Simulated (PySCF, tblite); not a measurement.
# C₅H₅Br₂N, a complex of two parts: infrared bands, interaction energy, NMR shifts and electronic excitations, part 3 of 3

tblite 0.8.0 and PySCF 2.14.0. Atoms count from 0, parts from 1.

## 6. TDDFT and polarisability: wB97X-D/def2-SVP

Job settings and geometry (Å):

```
{"job": {"kind": "uv", "xc": "wB97X-D", "basis": "def2-SVP", "nstates": 6, "ntriplets": 2, "ip": false}, "charge": 0, "multiplicity": 1, "parts": [{"atoms": "0-1", "charge": 0, "multiplicity": 1}, {"atoms": "2-12", "charge": 0, "multiplicity": 1}]}
Br     1.310437    -0.757805     0.862337
Br    -0.992369    -0.189412     0.963135
C     -6.029729     1.042868     1.201583
C     -5.585370    -0.195875     1.638879
C     -4.232081    -0.478787     1.549812
N     -3.366875     0.393216     1.068961
C     -3.775166     1.575755     0.650287
C     -5.109029     1.948197     0.695808
H     -7.077682     1.298379     1.254186
H     -6.269196    -0.927691     2.038438
H     -3.823612    -1.425976     1.870853
H     -3.007986     2.234867     0.270020
H     -5.416658     2.920382     0.345622
```

Level: TDDFT wB97X-D/def2-SVP, vertical, gas phase, core orbitals frozen in the response.

Log:

```text
coarse grid: 58048 points
cycle   1  E = -5395.7767984328  dE = -7.806e-01  |g| = 2.914e-01  |ddm| = 4.142e+00
cycle   2  E = -5395.8030138733  dE = -2.622e-02  |g| = 2.142e-01  |ddm| = 7.282e-01
cycle   3  E = -5395.8129963607  dE = -9.982e-03  |g| = 9.254e-02  |ddm| = 2.982e-01
cycle   4  E = -5395.8151752243  dE = -2.179e-03  |g| = 3.334e-02  |ddm| = 1.399e-01
cycle   5  E = -5395.8154573442  dE = -2.821e-04  |g| = 9.361e-03  |ddm| = 3.750e-02
cycle   6  E = -5395.8154841038  dE = -2.676e-05  |g| = 2.218e-03  |ddm| = 1.427e-02
cycle   7  E = -5395.8154869840  dE = -2.880e-06  |g| = 9.066e-04  |ddm| = 6.034e-03
final grid: 120040 points
cycle   8  E = -5395.8151346325  dE = -1.399e-06  |g| = 1.024e-03  |ddm| = 4.207e-03
cycle   9  E = -5395.8151347781  dE = -1.456e-07  |g| = 7.965e-04  |ddm| = 1.819e-03
cycle  10  E = -5395.8151349331  dE = -1.550e-07  |g| = 1.149e-04  |ddm| = 7.716e-04
cycle  11  E = -5395.8151349398  dE = -6.714e-09  |g| = 6.556e-05  |ddm| = 2.555e-04
cycle  12  E = -5395.8151349419  dE = -2.101e-09  |g| = 2.394e-05  |ddm| = 1.493e-04
cycle  13  E = -5395.8151349421  dE = -1.764e-10  |g| = 9.286e-06  |ddm| = 3.592e-05
converged SCF energy = -5395.8151349421

Static polarisability (au): isotropic 103.936, principal 44.572 84.343 182.894

Singlet excitations
state   eV       nm        f      main configurations
  1   3.4115    363.4   0.00016   H->L 0.99
  2   3.4551    358.8   0.00019   H-1->L 0.99
  3   5.2924    234.3   0.00181   H-2->L+1 0.64, H-4->L 0.26
  4   5.3682    231.0   0.00071   H-4->L 0.54, H-2->L+1 0.28, H-6->L 0.15
  5   5.3947    229.8   0.00002   H-5->L 0.99
  6   5.7309    216.3   0.00005   H-2->L+2 0.93

Triplet excitations (Tamm-Dancoff, eV): 2.7338 2.7782

== part 1 alone, relaxed ==
coarse grid: 14664 points
cycle   1  E = -5147.7788144008  dE = -2.058e+00  |g| = 1.990e-01  |ddm| = 1.722e+00
cycle   2  E = -5147.7850182452  dE = -6.204e-03  |g| = 1.297e-01  |ddm| = 2.751e-01
cycle   3  E = -5147.7880721746  dE = -3.054e-03  |g| = 9.722e-03  |ddm| = 1.123e-01
cycle   4  E = -5147.7880904539  dE = -1.828e-05  |g| = 3.433e-03  |ddm| = 1.054e-02
cycle   5  E = -5147.7880927699  dE = -2.316e-06  |g| = 4.970e-04  |ddm| = 3.226e-03
final grid: 26152 points
cycle   6  E = -5147.7880855579  dE = -1.678e-07  |g| = 5.717e-04  |ddm| = 9.895e-04
cycle   7  E = -5147.7880855805  dE = -2.257e-08  |g| = 3.554e-04  |ddm| = 4.976e-04
cycle   8  E = -5147.7880855902  dE = -9.652e-09  |g| = 1.528e-05  |ddm| = 1.599e-04
cycle   9  E = -5147.7880855903  dE = -1.364e-10  |g| = 6.337e-06  |ddm| = 3.469e-05
converged SCF energy = -5147.7880855903

Static polarisability (au): isotropic 29.666, principal 19.966 19.966 49.066

Singlet excitations
state   eV       nm        f      main configurations
  1   2.9394    421.8   0.00023   H->L 0.96
  2   2.9394    421.8   0.00023   H-1->L 0.96
  3   5.2205    237.5   0.00000   H-3->L 0.54, H-2->L 0.46
  4   5.2205    237.5   0.00000   H-2->L 0.54, H-3->L 0.46
  5   8.9806    138.1   0.98566   H-4->L 0.95
  6  13.8114     89.8   0.00000   H-1->L+1 0.88, H->L+1 0.10

Triplet excitations (Tamm-Dancoff, eV): 2.2050 2.2051

== part 2 alone, relaxed ==
coarse grid: 9592 points
cycle   1  E = -247.9493914621  dE =  1.260e+00  |g| = 3.005e-01  |ddm| = 3.725e+00
cycle   2  E = -247.9609844706  dE = -1.159e-02  |g| = 2.717e-01  |ddm| = 6.243e-01
cycle   3  E = -247.9758362688  dE = -1.485e-02  |g| = 4.703e-02  |ddm| = 2.685e-01
cycle   4  E = -247.9763319603  dE = -4.957e-04  |g| = 2.065e-02  |ddm| = 6.732e-02
cycle   5  E = -247.9764425344  dE = -1.106e-04  |g| = 5.155e-03  |ddm| = 2.782e-02
cycle   6  E = -247.9764505632  dE = -8.029e-06  |g| = 1.268e-03  |ddm| = 8.490e-03
final grid: 93896 points
cycle   7  E = -248.0119945354  dE = -5.658e-05  |g| = 2.654e-03  |ddm| = 2.592e-02
cycle   8  E = -248.0119959529  dE = -1.418e-06  |g| = 1.973e-03  |ddm| = 5.786e-03
cycle   9  E = -248.0119968074  dE = -8.544e-07  |g| = 5.297e-04  |ddm| = 1.895e-03
cycle  10  E = -248.0119968911  dE = -8.372e-08  |g| = 1.779e-04  |ddm| = 9.198e-04
cycle  11  E = -248.0119969018  dE = -1.074e-08  |g| = 7.186e-05  |ddm| = 2.413e-04
cycle  12  E = -248.0119969046  dE = -2.755e-09  |g| = 1.884e-05  |ddm| = 1.473e-04
cycle  13  E = -248.0119969049  dE = -2.693e-10  |g| = 7.208e-06  |ddm| = 4.771e-05
converged SCF energy = -248.0119969049

Static polarisability (au): isotropic 51.961, principal 26.336 61.542 68.006

Singlet excitations
state   eV       nm        f      main configurations
  1   5.0394    246.0   0.00464   H->L 0.98
  2   5.2961    234.1   0.00000   H->L+1 1.00
  3   5.8011    213.7   0.03311   H-1->L 0.73, H-2->L+1 0.27
  4   6.6630    186.1   0.03087   H-1->L+1 0.69, H-2->L 0.30
  5   7.7392    160.2   0.51270   H-2->L+1 0.71, H-1->L 0.26
  6   7.7980    159.0   0.50099   H-2->L 0.66, H-1->L+1 0.29

Triplet excitations (Tamm-Dancoff, eV): 4.3193 4.4775
```

It took 86 s on 1 thread of Intel Xeon Platinum 8488C, shared host; peak memory 0.88 GiB.

Frontier orbitals and where they lie:

```tsv
orbital	eV	atoms
HOMO−3	-10.23	C4 24 %, C6 24 %, C7 24 %
HOMO−2	-9.73	N5 43 %, Br0 25 %, Br1 10 %
HOMO−1	-8.86	Br0 63 %, Br1 37 %
HOMO	-8.81	Br0 60 %, Br1 38 %
LUMO	-0.29	Br1 47 %, Br0 42 %, N5 8 %
LUMO+1	0.26	C2 33 %, N5 25 %, C6 12 %
LUMO+2	0.67	C7 23 %, C3 23 %, C4 23 %
```

Further results of this job:

```tsv
property	computed
dipole moment (D)	6.90
polarisability (Å³)	15.40
HOMO–LUMO gap (eV)	8.52
−ε(HOMO) (eV)	8.81
```

What binding changes (parts relaxed alone, same level, their own basis):

```tsv
part	S1 alone (eV)	f	α alone (Å³)
1	2.94	0.000	4.40
2	5.04	0.005	7.70
```

## 7. NMR shieldings: BHandHLYP/pcSseg-1 in methanol

Same as in step 6 but for these lines:

```diff
@@ -1,2 +1,2 @@
-{"job": {"kind": "uv", "xc": "wB97X-D", "basis": "def2-SVP", "nstates": 6, "ntriplets": 2, "ip": false}, "charge": 0, "multiplicity": 1, "parts": [{"atoms": "0-1", "charge": 0, "multiplicity": 1}, {"atoms": "2-12", "charge": 0, "multiplicity": 1}]}
+{"job": {"kind": "nmr", "xc": "BHandHLYP", "basis": "pcSseg-1", "pop": false, "solvent": "methanol"}, "charge": 0, "multiplicity": 1, "parts": [{"atoms": "0-1", "charge": 0, "multiplicity": 1}, {"atoms": "2-12", "charge": 0, "multiplicity": 1}]}
 Br     1.310437    -0.757805     0.862337
```

Level: GIAO BHandHLYP/pcSseg-1 NMR shielding, non-relativistic, IEF-PCM methanol.

Log:

```text
coarse grid: 58048 points
cycle   1  E = -5395.7989173885  dE = -1.013e+00  |g| = 8.349e-01  |ddm| = 3.615e+00
cycle   2  E = -5395.8270507141  dE = -2.813e-02  |g| = 3.680e-01  |ddm| = 5.714e-01
cycle   3  E = -5395.8361822245  dE = -9.132e-03  |g| = 1.229e-01  |ddm| = 2.587e-01
cycle   4  E = -5395.8388396484  dE = -2.657e-03  |g| = 5.522e-02  |ddm| = 1.477e-01
cycle   5  E = -5395.8394929274  dE = -6.533e-04  |g| = 8.316e-03  |ddm| = 4.351e-02
cycle   6  E = -5395.8395121159  dE = -1.919e-05  |g| = 3.507e-03  |ddm| = 1.318e-02
cycle   7  E = -5395.8395156142  dE = -3.498e-06  |g| = 8.377e-04  |ddm| = 3.777e-03
final grid: 120040 points
cycle   8  E = -5395.8395055582  dE = -2.981e-07  |g| = 6.810e-04  |ddm| = 1.998e-03
cycle   9  E = -5395.8395055839  dE = -2.575e-08  |g| = 7.141e-04  |ddm| = 1.257e-03
cycle  10  E = -5395.8395056944  dE = -1.105e-07  |g| = 1.232e-04  |ddm| = 5.722e-04
cycle  11  E = -5395.8395056999  dE = -5.452e-09  |g| = 6.853e-05  |ddm| = 2.041e-04
cycle  12  E = -5395.8395057027  dE = -2.762e-09  |g| = 2.181e-05  |ddm| = 1.790e-04
cycle  13  E = -5395.8395057027  dE = -6.003e-11  |g| = 2.444e-06  |ddm| = 1.920e-05
converged SCF energy = -5395.8395057027

GIAO shielding tensors (ppm)
atom      isotropic    diamagn.    paramagn.     s11        s22        s33       span
  0 Br    2265.998    3123.821    -857.823   1794.730   1867.997   3135.266   1340.536
  1 Br    1582.081    3122.576   -1540.494    642.021    968.391   3135.832   2493.811
  2 C       35.207     251.199    -215.992    -87.538      7.725    185.435    272.973
  3 C       53.026     259.456    -206.429    -64.206     44.466    178.819    243.025
  4 C       30.905     249.726    -218.820    -80.844     22.038    151.523    232.367
  5 N      -62.828     331.243    -394.070   -278.724   -158.417    248.657    527.380
  6 C       30.939     251.567    -220.628    -80.644     21.908    151.553    232.197
  7 C       53.079     258.718    -205.638    -64.012     44.380    178.871    242.883
  8 H       23.377      23.012       0.366     20.040     23.658     26.434      6.393
  9 H       23.990      26.004      -2.014     20.631     24.258     27.082      6.451
 10 H       23.111      32.735      -9.624     17.628     21.970     29.735     12.106
 11 H       23.106      34.198     -11.092     17.629     21.995     29.694     12.065
 12 H       23.994      27.917      -3.923     20.633     24.272     27.079      6.446

== part 1 alone, relaxed ==
coarse grid: 14664 points
cycle   1  E = -5147.6982946526  dE = -2.316e+00  |g| = 8.280e-01  |ddm| = 1.712e+00
cycle   2  E = -5147.7089094294  dE = -1.061e-02  |g| = 4.034e-01  |ddm| = 3.902e-01
cycle   3  E = -5147.7179392580  dE = -9.030e-03  |g| = 6.921e-02  |ddm| = 2.362e-01
cycle   4  E = -5147.7182625146  dE = -3.233e-04  |g| = 1.582e-03  |ddm| = 3.824e-02
cycle   5  E = -5147.7182632012  dE = -6.865e-07  |g| = 4.419e-04  |ddm| = 2.346e-03
final grid: 26152 points
cycle   6  E = -5147.7182591123  dE = -3.711e-08  |g| = 2.766e-04  |ddm| = 5.943e-04
cycle   7  E = -5147.7182591204  dE = -8.119e-09  |g| = 1.690e-04  |ddm| = 2.975e-04
cycle   8  E = -5147.7182591243  dE = -3.924e-09  |g| = 3.776e-06  |ddm| = 1.032e-04
cycle   9  E = -5147.7182591243  dE =  1.455e-11  |g| = 9.264e-07  |ddm| = 4.980e-06
converged SCF energy = -5147.7182591243

GIAO shielding tensors (ppm)
atom      isotropic    diamagn.    paramagn.     s11        s22        s33       span
  0 Br    1935.864    3119.588   -1183.724   1336.687   1336.692   3134.214   1797.527
  1 Br    1935.864    3119.588   -1183.724   1336.687   1336.692   3134.214   1797.527

== part 2 alone, relaxed ==
coarse grid: 9592 points
cycle   1  E = -248.0487950359  dE =  1.299e+00  |g| = 2.888e-01  |ddm| = 3.119e+00
cycle   2  E = -248.0660768258  dE = -1.728e-02  |g| = 2.042e-01  |ddm| = 5.412e-01
cycle   3  E = -248.0738337337  dE = -7.757e-03  |g| = 6.050e-02  |ddm| = 1.831e-01
cycle   4  E = -248.0745692302  dE = -7.355e-04  |g| = 1.784e-02  |ddm| = 5.696e-02
cycle   5  E = -248.0746421542  dE = -7.292e-05  |g| = 4.774e-03  |ddm| = 1.800e-02
cycle   6  E = -248.0746483038  dE = -6.150e-06  |g| = 1.061e-03  |ddm| = 4.999e-03
final grid: 93896 points
cycle   7  E = -248.1060059669  dE = -1.262e-05  |g| = 2.241e-03  |ddm| = 1.479e-02
cycle   8  E = -248.1060064745  dE = -5.076e-07  |g| = 1.815e-03  |ddm| = 3.713e-03
cycle   9  E = -248.1060073015  dE = -8.270e-07  |g| = 2.393e-04  |ddm| = 1.441e-03
cycle  10  E = -248.1060073143  dE = -1.278e-08  |g| = 1.176e-04  |ddm| = 2.708e-04
cycle  11  E = -248.1060073178  dE = -3.479e-09  |g| = 2.719e-05  |ddm| = 1.432e-04
cycle  12  E = -248.1060073179  dE = -1.552e-10  |g| = 9.386e-06  |ddm| = 2.601e-05
converged SCF energy = -248.1060073179

GIAO shielding tensors (ppm)
atom      isotropic    diamagn.    paramagn.     s11        s22        s33       span
  0 C       38.585     252.910    -214.325    -84.297     15.170    184.882    269.180
  1 C       54.952     256.697    -201.745    -65.057     49.803    180.110    245.167
  2 C       27.884     250.712    -222.828    -88.702     21.698    150.654    239.356
  3 N      -83.638     332.316    -415.953   -375.111   -184.539    308.737    683.848
  4 C       27.859     250.721    -222.862    -88.762     21.710    150.630    239.392
  5 C       54.938     256.703    -201.766    -65.058     49.793    180.078    245.136
  6 H       23.530      30.635      -7.105     20.352     23.432     26.806      6.453
  7 H       24.128      30.973      -6.844     21.299     23.708     27.377      6.078
  8 H       22.944      29.661      -6.717     18.874     23.165     26.794      7.920
  9 H       22.940      29.656      -6.717     18.873     23.160     26.786      7.912
 10 H       24.129      30.971      -6.842     21.296     23.714     27.377      6.081
```

Wall time 88 s (1 thread of Intel Xeon Platinum 8488C, shared host); peak memory 1.2 GiB.

In short: σ C4 30.9, C2 35.2, C3 53.1, Br1 1582, H10 23.11, H8 23.38 ppm (means over like atoms).

## 8. Comparing the runs: NMR shifts

Isotropic shieldings (ppm) of some atoms, chosen among heavy atoms and hydrogens apart, means over like atoms, with basis size and wall time:

```tsv
run	C4	C2	H10	H8	Br1	Br0	N5	functions	time
PBE0/pcSseg-1	34.5	42.3	22.95	23.63	1664	2001	-66.5	209	98 s
BHandHLYP/pcSseg-1 in methanol	30.9	35.2	23.11	23.38	1582	2266	-62.8	209	88 s
```

## 9. What came out

The summary covers parts 1 to 3.

| quantity | value |
| --- | --- |
| binding energy (GFN2-xTB) | -10.01 kcal/mol |
| strongest single infrared mode (GFN2-xTB) | 1193 cm⁻¹ |
| interaction energy, counterpoise (PBE0-D3(BJ)/def2-SVPD) | -13.68 kcal/mol |
| superposition error | 1.78 kcal/mol |
| binding energy (with deformation) | -12.55 kcal/mol |
| ΔG of binding, 298 K, 1 atm (xTB thermal terms) | -2.0 kcal/mol |
| 13C shifts against TMS (PBE0/pcSseg-1, means over atoms taken as alike) | 152.5, 144.6, 130.9 ppm |
| 1H shifts against TMS (PBE0/pcSseg-1, means over atoms taken as alike) | 8.77, 8.09, 7.60 ppm |
| 79Br shifts against HBr (PBE0/pcSseg-1) | 958, 621 ppm |
| 15N shifts against NH3 (PBE0/pcSseg-1) | 334.2 ppm |
| largest proton shift on binding | H11, -0.23 ppm |
| lowest singlet (wB97X-D/def2-SVP) | 3.41 eV (363 nm), f = 0.000 |
| brightest single state of those computed | state 3, 5.29 eV, f = 0.002 |
| lowest triplet | 2.73 eV |
| range of the shielding of Br0 | 2001 to 2266 ppm |

In words: In the structure that the search hands on, at its xTB geometry, the leading contact, judged by the atoms' radii, is Br1···N5 (halogen bond, 2.45 Å). No mode is imaginary at GFN2-xTB; the softest lies at 28 cm⁻¹. The attractive terms split as electrostatic 51 %, orbital 46 %, dispersion 3 %, against 38.55 kcal/mol of Pauli repulsion. With harmonic xTB thermal terms the free energy of binding in the gas phase is about -2.0 kcal/mol; soft modes make that rough. The geometry is that of tight binding, not a minimum at this level, so the binding values are rough. On binding (GIAO PBE0/pcSseg-1 NMR shielding, non-relativistic, gas phase), H11 moves most among the protons, 0.23 ppm upfield. Spin-orbit coupling is left out, which matters for shieldings and couplings at and beside the heavy atoms.
